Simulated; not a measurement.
System: CH3Cl3Si, charge 0, multiplicity 1. SMILES: Cl[Si](Cl)(Cl)C
Coordinates optimised at B3LYP-D3(BJ)/def2-TZVP:
```
Si
C 1 1.8454
H 2 1.0907 1 110.00
H 2 1.0907 3 108.94 1 -120.64
H 2 1.0907 3 108.94 4 -118.71
Cl 1 2.0499 2 110.57 3 60.00
Cl 1 2.0499 2 110.57 3 -60.00
Cl 1 2.0499 2 110.57 3 180.00
```
Charge 0, spin multiplicity 1.


Property: enthalpy of formation at 298 K (from the atomisation energy, B3LYP-D3(BJ)/def2-TZVP harmonic zero-point and thermal terms from the program, and the atoms' enthalpies of formation in the G2/97 table, which holds older values for B and Si; no spin-orbit terms, and no core term in the frozen-core levels), in kJ/mol. Cores are frozen in the correlated levels unless marked. UHF or UKS for open shells. Spin-orbit coupling is left out. Non-relativistic. The coupled-cluster limit lacks core correlation, which all-electron functionals hold. Basis-set limits of correlation are two-point, X^-3; Hartree-Fock from the larger set. [CCSD(T)-MP2]/basis is that difference in the basis named.

| level | program | enthalpy of formation at 298 K (kJ/mol) |
|---|---|---|
| HF/6-31G | unnamed code | 532.7 |
| HF/aug-cc-pV(Q+d)Z | unnamed code | 104.4 |
| PBE/def2-TZVPD | unnamed code | -586.3 |
| PBE-D4/def2-TZVPD | unnamed code + dftd4 | -613.8 |
| BLYP-D4/def2-TZVPD | unnamed code + dftd4 | -521.3 |
| r2SCAN-D4/def2-TZVPD | unnamed code + dftd4 | -600.9 |
| PBE0-D3(BJ)/def2-TZVP | unnamed code + dftd3 | -589.9 |

Problem. Predict the RI-MP2/CBS(aug-cc-pV(T+d)Z,aug-cc-pV(Q+d)Z)+[CCSD(T)-MP2]/aug-cc-pV(T+d)Z result.

Solution. -588.2 kJ/mol
